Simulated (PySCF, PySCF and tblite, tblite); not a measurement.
# C5H6O: telling isomers apart by computed NMR, part 2 of 4

PySCF and tblite. Atoms count from 0. The steps go on from the part before.

## Step 9: Shieldings, isomer B, conformer 1: mPW1PW91/pcSseg-1 in methanol

What the job is given:

```
{"job": {"xc": "mPW1PW91", "basis": "pcSseg-1", "solvent": "methanol", "kind": "nmr", "pop": false}, "charge": 0, "multiplicity": 1}
O     -1.916259     0.754934     0.601233
C     -0.894700     0.296789    -0.248830
C     -0.402460    -1.110569    -0.014393
C      0.932946    -1.111550     0.018318
C      1.424269     0.250471    -0.125415
C      0.390608     1.087916    -0.246336
H     -1.588070     0.731312     1.506904
H     -1.326285     0.345751    -1.259943
H     -1.071163    -1.945188     0.079524
H      1.575680    -1.965451     0.138615
H      2.468239     0.508935    -0.122200
H      0.408395     2.155965    -0.353505
```

The log of the run:

```text
coarse grid: 10240 points
cycle   1  E = -269.1007028494  dE =  1.007e+00  |g| = 6.168e-01  |ddm| = 3.139e+00
cycle   2  E = -269.0683750999  dE =  3.233e-02  |g| = 7.720e-01  |ddm| = 1.023e+00
cycle   3  E = -269.1733890642  dE = -1.050e-01  |g| = 7.903e-02  |ddm| = 6.130e-01
cycle   4  E = -269.1745573201  dE = -1.168e-03  |g| = 2.672e-02  |ddm| = 7.970e-02
cycle   5  E = -269.1747230934  dE = -1.658e-04  |g| = 4.549e-03  |ddm| = 2.448e-02
cycle   6  E = -269.1747257132  dE = -2.620e-06  |g| = 2.849e-03  |ddm| = 5.471e-03
final grid: 99480 points
cycle   7  E = -269.2227134768  dE = -2.607e-05  |g| = 7.041e-03  |ddm| = 3.318e-02
cycle   8  E = -269.2226994251  dE =  1.405e-05  |g| = 1.067e-02  |ddm| = 1.307e-02
cycle   9  E = -269.2227247820  dE = -2.536e-05  |g| = 7.724e-04  |ddm| = 7.724e-03
cycle  10  E = -269.2227249299  dE = -1.479e-07  |g| = 1.827e-04  |ddm| = 7.185e-04
cycle  11  E = -269.2227249363  dE = -6.464e-09  |g| = 9.435e-05  |ddm| = 1.985e-04
cycle  12  E = -269.2227249380  dE = -1.699e-09  |g| = 1.173e-05  |ddm| = 7.618e-05
cycle  13  E = -269.2227249380  dE = -2.535e-11  |g| = 1.690e-06  |ddm| = 1.157e-05
converged SCF energy = -269.2227249380

GIAO shielding tensors (ppm)
atom      isotropic    diamagn.    paramagn.     s11        s22        s33       span
  0 O      319.734     388.674     -68.940    271.794    279.452    407.957    136.164
  1 C       99.871     242.985    -143.113     72.167    105.635    121.812     49.644
  2 C       37.615     254.123    -216.508    -68.933     32.243    149.537    218.470
  3 C       47.011     252.758    -205.746    -61.436     53.968    148.503    209.939
  4 C       47.004     252.759    -205.755    -61.443     53.959    148.497    209.939
  5 C       37.628     254.124    -216.496    -68.925     32.245    149.565    218.490
  6 H       30.810      31.586      -0.776     21.745     27.240     43.445     21.700
  7 H       26.580      28.325      -1.745     23.630     25.074     31.036      7.406
  8 H       24.972      31.354      -6.383     22.058     26.176     26.681      4.622
  9 H       25.097      30.927      -5.830     23.447     24.263     27.581      4.133
 10 H       25.097      30.928      -5.831     23.447     24.262     27.580      4.133
 11 H       24.972      31.354      -6.381     22.058     26.177     26.682      4.624
```

Run time: 18 s. Hardware: 1 thread of Arm Neoverse N1, shared host.

Key values: HOMO -6.53 eV, LUMO -1.09 eV; dipole 1.71 D.

## Step 10: Single-point energy, isomer B, conformer 1: B3LYP/def2-SVP in methanol

Changed since step 9:

```diff
@@ -1,2 +1,2 @@
-{"job": {"xc": "mPW1PW91", "basis": "pcSseg-1", "solvent": "methanol", "kind": "nmr", "pop": false}, "charge": 0, "multiplicity": 1}
+{"job": {"xc": "B3LYP", "basis": "def2-SVP", "solvent": "methanol", "kind": "sp"}, "charge": 0, "multiplicity": 1}
 O     -1.916259     0.754934     0.601233
```

The log of the run:

```text
coarse grid: 10240 points
cycle   1  E = -268.9733688642  dE =  9.247e-01  |g| = 6.529e-01  |ddm| = 3.903e+00
cycle   2  E = -268.9190719788  dE =  5.430e-02  |g| = 8.610e-01  |ddm| = 1.268e+00
cycle   3  E = -269.0583100629  dE = -1.392e-01  |g| = 8.905e-02  |ddm| = 7.467e-01
cycle   4  E = -269.0599496366  dE = -1.640e-03  |g| = 2.807e-02  |ddm| = 1.083e-01
cycle   5  E = -269.0601387906  dE = -1.892e-04  |g| = 5.840e-03  |ddm| = 3.074e-02
cycle   6  E = -269.0601432226  dE = -4.432e-06  |g| = 3.889e-03  |ddm| = 9.245e-03
cycle   7  E = -269.0601472269  dE = -4.004e-06  |g| = 2.268e-04  |ddm| = 3.846e-03
final grid: 99480 points
cycle   8  E = -269.1175442114  dE = -3.361e-05  |g| = 4.458e-03  |ddm| = 3.196e-02
cycle   9  E = -269.1175421681  dE =  2.043e-06  |g| = 5.478e-03  |ddm| = 1.007e-02
cycle  10  E = -269.1175495124  dE = -7.344e-06  |g| = 6.824e-04  |ddm| = 5.412e-03
cycle  11  E = -269.1175495987  dE = -8.630e-08  |g| = 1.332e-04  |ddm| = 6.480e-04
cycle  12  E = -269.1175496019  dE = -3.217e-09  |g| = 3.237e-05  |ddm| = 1.358e-04
cycle  13  E = -269.1175496021  dE = -1.565e-10  |g| = 2.130e-05  |ddm| = 5.108e-05
converged SCF energy = -269.1175496021
```

It took 7.8 s on 1 thread of Arm Neoverse N1, shared host.

In short: HOMO -6.11 eV, LUMO -1.07 eV; dipole 1.59 D.

## Step 11: Boltzmann average, isomer B: properties at mPW1PW91/pcSseg-1 in methanol

What the job is given:

```
{"job": {"study": "conf", "smiles": "OC1C=CC=C1", "search": {"seed": 2379, "n_embed": 60, "ff_keep": 14, "window": 2.5, "nmax": 6, "temps": [250, 298.15, 350], "t_ref": 298.15, "order": 0.0005}, "level": {"nmr": {"xc": "mPW1PW91", "basis": "pcSseg-1", "solvent": "methanol"}, "sp": {"xc": "B3LYP", "basis": "def2-SVP", "solvent": "methanol"}}, "kind": "conf"}, "charge": 0, "multiplicity": 1}
O     -1.916259     0.754934     0.601233
C     -0.894700     0.296789    -0.248830
C     -0.402460    -1.110569    -0.014393
C      0.932946    -1.111550     0.018318
C      1.424269     0.250471    -0.125415
C      0.390608     1.087916    -0.246336
H     -1.588070     0.731312     1.506904
H     -1.326285     0.345751    -1.259943
H     -1.071163    -1.945188     0.079524
H      1.575680    -1.965451     0.138615
H      2.468239     0.508935    -0.122200
H      0.408395     2.155965    -0.353505
```

The log of the run:

```text
conformer  sym    E(xTB)   E(DFT)   G(298.15 K)  weight  dipole/D
    1     Cs      0.000    0.000    0.000   1.0000    1.588

mean shielding (ppm) by class
class atoms           250 K   298.15 K      350 K
  0 O  0            319.734    319.734    319.734
  1 C  1             99.871     99.871     99.871
  2 C  2,5           37.622     37.622     37.622
  3 C  3,4           47.008     47.008     47.008
  4 H  6              30.81      30.81      30.81
  5 H  7              26.58      26.58      26.58
  6 H  8,11          24.972     24.972     24.972
  7 H  9,10          25.097     25.097     25.097
```

The search (ETKDG, MMFF94s, GFN2-xTB) embedded 60 structures, kept 1 distinct ones after the force field and 1 after xTB; 1 was carried on (window 2.5 kcal/mol at the search's own energies). Energies: B3LYP/def2-SVP in methanol with D3(BJ).

Conformer by conformer (298 K):

```
no.  group  mirror pair  ΔE xTB  ΔE DFT    ΔG  weight (%)  μ (D)  H6–O0–C1–C2 (°)     A, B, C (GHz)
  1     Cs           no    0.00    0.00  0.00       100.0   1.59               60  7.55, 3.62, 2.65
```

Energies in kcal/mol. ΔG holds xTB vibrations and rotation, symmetry numbers and mirror pairs.

Shifts against references run at the same level (1H TMS 31.74, 13C TMS 187.0 ppm of shielding), by class of atoms, at 298 K:

```
  atoms                                environment    average
 C2, C5                                  alkene CH      149.4
 C3, C4                                  alkene CH      140.0
     C1                 allylic sp3 CH bonded to O       87.1
H8, H11                   hydrogen on an alkene CH       6.77
H9, H10                   hydrogen on an alkene CH       6.64
     H7  hydrogen on an allylic sp3 CH bonded to O       5.16
     H6              hydrogen on an alcohol oxygen       0.93
     O0                             alcohol oxygen  319.7 (σ)
```

Effective distances for nuclear Overhauser effects, ⟨r⁻⁶⟩^(−1/6) over all pairs of two classes (Å): H7···H8 2.67; H6···H7 2.81; H8···H9 2.95; H6···H8 3.08; H7···H9 3.96.

## Step 12: GFN2-xTB relaxation, isomer C, conformer 1

What the job is given:

```
{"job": {"xc": "GFN2-xTB", "basis": "xTB", "kind": "relax"}, "charge": 0, "multiplicity": 1}
O      2.239400    -0.362500     0.081300
C      0.894200    -0.074200     0.046700
C      0.306500     1.091000     0.298600
C     -1.127500     0.923900     0.144500
C     -1.392500    -0.360900    -0.163300
C     -0.113900    -1.141400    -0.270900
H      2.704600     0.462000     0.307400
H      0.773000     2.035100     0.556300
H     -1.848200     1.699900     0.291800
H     -2.376900    -0.777100    -0.334700
H     -0.089200    -1.955800     0.461200
H      0.031700    -1.540700    -1.275600
```

The log of the run:

```text
step      E/eV     max force
  0    -484.03486    1.409
  1    -484.05103    1.099
  2    -484.06350    0.201
  3    -484.06635    0.163
  4    -484.06929    0.166
  5    -484.07023    0.098
  6    -484.07109    0.082
  7    -484.07224    0.133
  8    -484.07298    0.101
  9    -484.07332    0.049
 10    -484.07359    0.042
 11    -484.07393    0.089
 12    -484.07425    0.089
 13    -484.07445    0.044
 14    -484.07454    0.023
 15    -484.07454    0.022
 16    -484.07457    0.017
 17    -484.07462    0.012
 18    -484.07463    0.010
 19    -484.07465    0.014
 20    -484.07465    0.013
 21    -484.07466    0.005
 22    -484.07466    0.004
```

Relaxing gained 0.040 eV and moved the atoms by 0.03 Å on average (rms).

GFN2-xTB relaxation, isomer C, conformer 2:

What the job is given:

```
{"job": {"xc": "GFN2-xTB", "basis": "xTB", "kind": "relax"}, "charge": 0, "multiplicity": 1}
O     -1.998500     1.062100    -0.136600
C     -0.753500     0.547100    -0.107500
C      0.390500     1.181400    -0.411500
C      1.489500     0.288300    -0.249600
C      1.037100    -0.912500     0.188500
C     -0.463900    -0.870500     0.316700
H     -2.629200     0.376200     0.142100
H      0.468000     2.212700    -0.741900
H      2.525000     0.541800    -0.427400
H      1.645100    -1.776300     0.396900
H     -0.939900    -1.593700    -0.350600
H     -0.768800    -1.057200     1.354800
```

The log of the run:

```text
step      E/eV     max force
  0    -483.97173    1.229
  1    -483.99331    0.601
  2    -483.99988    0.176
  3    -484.00250    0.128
  4    -484.00427    0.106
  5    -484.00481    0.065
  6    -484.00509    0.046
  7    -484.00533    0.047
  8    -484.00549    0.047
  9    -484.00557    0.025
 10    -484.00557    0.025
 11    -484.00560    0.019
 12    -484.00564    0.016
 13    -484.00565    0.011
 14    -484.00567    0.008
 15    -484.00567    0.007
 16    -484.00568    0.007
 17    -484.00568    0.005
 18    -484.00568    0.003
```

Relaxing gained 0.034 eV and moved the atoms by 0.02 Å on average (rms).

## Step 13: Shieldings, isomer C, conformer 1: mPW1PW91/pcSseg-1 in methanol

What the job is given:

```
{"job": {"xc": "mPW1PW91", "basis": "pcSseg-1", "solvent": "methanol", "kind": "nmr", "pop": false}, "charge": 0, "multiplicity": 1}
O      2.218359    -0.374921     0.074352
C      0.899264    -0.064914     0.058171
C      0.288899     1.108904     0.296995
C     -1.138052     0.920101     0.153877
C     -1.398763    -0.353035    -0.168491
C     -0.117040    -1.116620    -0.263011
H      2.731467     0.410326     0.297519
H      0.758230     2.042419     0.552315
H     -1.855783     1.708730     0.293094
H     -2.358719    -0.801723    -0.341678
H     -0.071707    -1.943686     0.447062
H      0.045044    -1.536265    -1.256939
```

The log of the run:

```text
coarse grid: 10240 points
cycle   1  E = -269.1187224046  dE =  1.068e+00  |g| = 5.943e-01  |ddm| = 3.214e+00
cycle   2  E = -269.0940001975  dE =  2.472e-02  |g| = 7.183e-01  |ddm| = 1.021e+00
cycle   3  E = -269.1896458993  dE = -9.565e-02  |g| = 7.617e-02  |ddm| = 5.766e-01
cycle   4  E = -269.1907123933  dE = -1.066e-03  |g| = 2.818e-02  |ddm| = 7.302e-02
cycle   5  E = -269.1908917677  dE = -1.794e-04  |g| = 5.108e-03  |ddm| = 2.666e-02
cycle   6  E = -269.1908947979  dE = -3.030e-06  |g| = 3.590e-03  |ddm| = 7.237e-03
cycle   7  E = -269.1908978787  dE = -3.081e-06  |g| = 2.025e-04  |ddm| = 2.910e-03
final grid: 99480 points
cycle   8  E = -269.2387015826  dE = -2.832e-05  |g| = 6.060e-03  |ddm| = 2.786e-02
cycle   9  E = -269.2386948114  dE =  6.771e-06  |g| = 8.582e-03  |ddm| = 1.109e-02
cycle  10  E = -269.2387097472  dE = -1.494e-05  |g| = 8.746e-04  |ddm| = 6.854e-03
cycle  11  E = -269.2387099004  dE = -1.531e-07  |g| = 1.486e-04  |ddm| = 7.684e-04
cycle  12  E = -269.2387099037  dE = -3.292e-09  |g| = 8.420e-05  |ddm| = 1.897e-04
cycle  13  E = -269.2387099054  dE = -1.708e-09  |g| = 1.842e-05  |ddm| = 7.407e-05
cycle  14  E = -269.2387099054  dE = -7.344e-11  |g| = 2.964e-06  |ddm| = 1.659e-05
converged SCF energy = -269.2387099054

GIAO shielding tensors (ppm)
atom      isotropic    diamagn.    paramagn.     s11        s22        s33       span
  0 O      215.269     388.842    -173.573    131.119    234.288    280.399    149.280
  1 C        9.527     252.882    -243.355    -84.460     23.132     89.909    174.369
  2 C       79.425     255.574    -176.149      5.356     90.291    142.627    137.271
  3 C       46.607     252.774    -206.167    -59.097     51.415    147.501    206.599
  4 C       60.725     254.174    -193.449    -43.432     73.750    151.858    195.290
  5 C      143.722     248.045    -104.323    137.389    137.399    156.377     18.988
  6 H       26.131      30.726      -4.595     18.437     24.319     35.637     17.201
  7 H       26.129      32.249      -6.119     24.183     25.167     29.038      4.856
  8 H       25.139      31.091      -5.953     23.978     24.116     27.323      3.345
  9 H       25.816      31.060      -5.244     24.338     25.743     27.366      3.027
 10 H       28.577      28.241       0.336     24.320     27.134     34.278      9.958
 11 H       28.577      28.265       0.313     24.319     27.135     34.278      9.959
```

It took 18 s on 1 thread of Arm Neoverse N1, shared host.

In short: HOMO -5.80 eV, LUMO -0.20 eV; dipole 1.12 D.

## Step 14: Single-point energy, isomer C, conformer 1: B3LYP/def2-SVP in methanol

Changed since step 13:

```diff
@@ -1,2 +1,2 @@
-{"job": {"xc": "mPW1PW91", "basis": "pcSseg-1", "solvent": "methanol", "kind": "nmr", "pop": false}, "charge": 0, "multiplicity": 1}
+{"job": {"xc": "B3LYP", "basis": "def2-SVP", "solvent": "methanol", "kind": "sp"}, "charge": 0, "multiplicity": 1}
 O      2.218359    -0.374921     0.074352
```

The log of the run:

```text
coarse grid: 10240 points
cycle   1  E = -268.9927284020  dE =  9.825e-01  |g| = 6.320e-01  |ddm| = 3.995e+00
cycle   2  E = -268.9457896744  dE =  4.694e-02  |g| = 8.149e-01  |ddm| = 1.500e+00
cycle   3  E = -269.0759550374  dE = -1.302e-01  |g| = 9.052e-02  |ddm| = 8.770e-01
cycle   4  E = -269.0776218166  dE = -1.667e-03  |g| = 2.964e-02  |ddm| = 1.091e-01
cycle   5  E = -269.0778208244  dE = -1.990e-04  |g| = 7.751e-03  |ddm| = 3.610e-02
cycle   6  E = -269.0778314818  dE = -1.066e-05  |g| = 4.100e-03  |ddm| = 1.208e-02
cycle   7  E = -269.0778356787  dE = -4.197e-06  |g| = 2.726e-04  |ddm| = 4.040e-03
final grid: 99480 points
cycle   8  E = -269.1351382218  dE = -3.289e-05  |g| = 4.611e-03  |ddm| = 3.268e-02
cycle   9  E = -269.1351356821  dE =  2.540e-06  |g| = 5.753e-03  |ddm| = 1.038e-02
cycle  10  E = -269.1351439414  dE = -8.259e-06  |g| = 8.790e-04  |ddm| = 6.086e-03
cycle  11  E = -269.1351440862  dE = -1.448e-07  |g| = 1.365e-04  |ddm| = 9.202e-04
cycle  12  E = -269.1351440892  dE = -3.047e-09  |g| = 6.584e-05  |ddm| = 2.038e-04
cycle  13  E = -269.1351440903  dE = -1.047e-09  |g| = 1.799e-05  |ddm| = 7.712e-05
cycle  14  E = -269.1351440904  dE = -7.367e-11  |g| = 2.955e-06  |ddm| = 1.939e-05
converged SCF energy = -269.1351440904
```

Wall time 8.1 s (1 thread of Arm Neoverse N1, shared host).

This run: HOMO -5.37 eV, LUMO -0.18 eV; dipole 1.23 D.

## Step 15: Shieldings, isomer C, conformer 2: mPW1PW91/pcSseg-1 in methanol

What the job is given:

```
{"job": {"xc": "mPW1PW91", "basis": "pcSseg-1", "solvent": "methanol", "kind": "nmr", "pop": false}, "charge": 0, "multiplicity": 1}
O     -2.008859     1.054545    -0.134445
C     -0.750382     0.548512    -0.100506
C      0.386419     1.192449    -0.417153
C      1.493366     0.279289    -0.239745
C      1.046874    -0.910810     0.180912
C     -0.443321    -0.861612     0.313972
H     -2.639159     0.380023     0.141709
H      0.474073     2.209716    -0.746063
H      2.516990     0.549268    -0.427933
H      1.623149    -1.789680     0.401226
H     -0.932331    -1.590814    -0.337105
H     -0.765619    -1.061574     1.339104
```

The log of the run:

```text
coarse grid: 10240 points
cycle   1  E = -269.1162368732  dE =  1.063e+00  |g| = 6.014e-01  |ddm| = 3.235e+00
cycle   2  E = -269.0881758349  dE =  2.806e-02  |g| = 7.350e-01  |ddm| = 9.600e-01
cycle   3  E = -269.1887590912  dE = -1.006e-01  |g| = 7.786e-02  |ddm| = 5.368e-01
cycle   4  E = -269.1899142378  dE = -1.155e-03  |g| = 2.697e-02  |ddm| = 7.180e-02
cycle   5  E = -269.1900825811  dE = -1.683e-04  |g| = 3.801e-03  |ddm| = 2.498e-02
cycle   6  E = -269.1900842352  dE = -1.654e-06  |g| = 2.564e-03  |ddm| = 5.095e-03
final grid: 99480 points
cycle   7  E = -269.2374572956  dE = -2.354e-05  |g| = 8.085e-03  |ddm| = 3.075e-02
cycle   8  E = -269.2374375043  dE =  1.979e-05  |g| = 1.269e-02  |ddm| = 1.575e-02
cycle   9  E = -269.2374715852  dE = -3.408e-05  |g| = 8.483e-04  |ddm| = 9.681e-03
cycle  10  E = -269.2374717494  dE = -1.642e-07  |g| = 1.189e-04  |ddm| = 7.372e-04
cycle  11  E = -269.2374717518  dE = -2.445e-09  |g| = 6.778e-05  |ddm| = 1.447e-04
cycle  12  E = -269.2374717528  dE = -9.740e-10  |g| = 1.580e-05  |ddm| = 5.497e-05
converged SCF energy = -269.2374717528

GIAO shielding tensors (ppm)
atom      isotropic    diamagn.    paramagn.     s11        s22        s33       span
  0 O      212.287     389.002    -176.715    125.448    235.739    275.673    150.225
  1 C       10.473     254.377    -243.905    -79.285     20.278     90.425    169.710
  2 C       80.719     251.816    -171.097      5.717     87.984    148.458    142.742
  3 C       45.983     252.335    -206.353    -59.029     50.442    146.535    205.564
  4 C       61.320     254.473    -193.153    -41.296     73.323    151.932    193.228
  5 C      141.592     251.280    -109.688    130.972    136.431    157.372     26.400
  6 H       26.267      30.957      -4.690     18.525     25.260     35.016     16.491
  7 H       26.163      31.205      -5.041     24.196     25.057     29.238      5.042
  8 H       25.080      30.913      -5.833     23.886     24.035     27.321      3.435
  9 H       25.863      31.333      -5.470     24.408     25.886     27.295      2.887
 10 H       28.540      29.362      -0.821     24.317     27.268     34.036      9.719
 11 H       28.542      29.368      -0.827     24.317     27.271     34.037      9.720
```

It took 17 s on 1 thread of Arm Neoverse N1, shared host.

This run: HOMO -5.79 eV, LUMO -0.21 eV; dipole 2.85 D.

## Step 16: Single-point energy, isomer C, conformer 2: B3LYP/def2-SVP in methanol

Changed since step 15:

```diff
@@ -1,2 +1,2 @@
-{"job": {"xc": "mPW1PW91", "basis": "pcSseg-1", "solvent": "methanol", "kind": "nmr", "pop": false}, "charge": 0, "multiplicity": 1}
+{"job": {"xc": "B3LYP", "basis": "def2-SVP", "solvent": "methanol", "kind": "sp"}, "charge": 0, "multiplicity": 1}
 O     -2.008859     1.054545    -0.134445
```

The log of the run:

```text
coarse grid: 10240 points
cycle   1  E = -268.9902657968  dE =  9.778e-01  |g| = 6.388e-01  |ddm| = 3.990e+00
cycle   2  E = -268.9391721459  dE =  5.109e-02  |g| = 8.317e-01  |ddm| = 1.469e+00
cycle   3  E = -269.0752265433  dE = -1.361e-01  |g| = 9.170e-02  |ddm| = 8.605e-01
cycle   4  E = -269.0769834559  dE = -1.757e-03  |g| = 2.792e-02  |ddm| = 1.078e-01
cycle   5  E = -269.0771659484  dE = -1.825e-04  |g| = 5.686e-03  |ddm| = 3.286e-02
cycle   6  E = -269.0771698170  dE = -3.869e-06  |g| = 3.938e-03  |ddm| = 9.807e-03
cycle   7  E = -269.0771736383  dE = -3.821e-06  |g| = 2.593e-04  |ddm| = 3.991e-03
final grid: 99480 points
cycle   8  E = -269.1340555247  dE = -3.310e-05  |g| = 4.179e-03  |ddm| = 3.034e-02
cycle   9  E = -269.1340541093  dE =  1.415e-06  |g| = 4.888e-03  |ddm| = 9.746e-03
cycle  10  E = -269.1340602709  dE = -6.162e-06  |g| = 7.016e-04  |ddm| = 5.262e-03
cycle  11  E = -269.1340603592  dE = -8.834e-08  |g| = 1.430e-04  |ddm| = 7.292e-04
cycle  12  E = -269.1340603629  dE = -3.663e-09  |g| = 4.896e-05  |ddm| = 1.732e-04
cycle  13  E = -269.1340603634  dE = -5.393e-10  |g| = 1.741e-05  |ddm| = 6.126e-05
converged SCF energy = -269.1340603634
```

Run time: 7.7 s. Hardware: 1 thread of Arm Neoverse N1, shared host.

Key values: HOMO -5.36 eV, LUMO -0.19 eV; dipole 2.81 D.

(Part 2 of 4 ends here.)
